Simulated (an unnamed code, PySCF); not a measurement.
Complex: HF (SMILES F) (first 2 atoms) with HF (SMILES F); geometry from B3LYP-D3(BJ)/def2-TZVP, rigid monomers moved along the line of their centres of mass till F1···H4 is 1.62 Å.
(charge 0, multiplicity 1):
```xyz
4

F     -0.00194    -0.04565     0.24124
H     -0.53058    -0.70195    -0.14685
F     -0.13499    -0.31957     2.75802
H      0.01017    -0.09777     1.86467
```

Quantity: the interaction energy.

Counterpoise-corrected where a basis set is named; no monomer relaxation.

Correlated levels freeze the cores. CBS: X⁻³ extrapolation of the correlation energy, Hartree–Fock from the larger set.

Run with the unnamed code with Gaussian orbitals; PySCF for the dispersion terms.

Costs are ratios of core time to PBE/def2-TZVPPD (roughly 1.2 s), for whole runs (searches for the state included, and forces where a run took them) on one shared machine, so rough; each difference counts from -3.97 kcal/mol (CCSD(T)/CBS(aug-cc-pVTZ, aug-cc-pVQZ), a level with limits of its own).

A star marks coupled-cluster runs past 200 virtual orbitals, where the program's memory plan changes under this machine's limit, so their costs aren't comparable with smaller runs.

```
level                      basis functions   cost  difference (kcal/mol)
-------------------------  ---------------  -----  ---------------------
PBE/def2-TZVPPD                        114     ×1                   0.03
PBE0/def2-TZVPPD                       114     ×1                  -0.17
PBE0-D3(BJ)/def2-TZVPPD                114     ×1                  -0.37
B3LYP/def2-TZVPPD                      114     ×1                   0.25
B3LYP-D3(BJ)/def2-TZVPPD               114     ×1                  -0.15
r2SCAN/def2-TZVPPD                     114     ×2                  -0.53
r2SCAN-D3(BJ)/def2-TZVPPD              114     ×2                  -0.60
CCSD(T)/aug-cc-pVDZ                     64     ×2                   1.18
wB97X-V/def2-TZVPPD                    114     ×3                   0.04
wB97M-V/def2-TZVPPD                    114     ×3                   0.02
CCSD(T)/aug-cc-pVTZ                    138    ×20                   0.49
CCSD(T)/aug-cc-pVQZ                    252  ×100*                   0.17
```

With a budget of 30 times the cost of PBE/def2-TZVPPD, the closest level: wB97M-V/def2-TZVPPD, at 0.02 kcal/mol; next is PBE/def2-TZVPPD at 0.03 kcal/mol.
